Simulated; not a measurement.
The gradient vanishes at this geometry of water.

```xyz
3

O     -0.0609     0.3919     0.0218
H     -0.7271    -0.3139    -0.0080
H      0.7880    -0.0782    -0.0138
```
Charge 0, spin multiplicity 1.

Task: Minimum or saddle, according to PBE/def2-TZVP, restricted?

Result: Minimum. Vibrational wavenumbers (cm⁻¹): 1584, 3691, 3800.
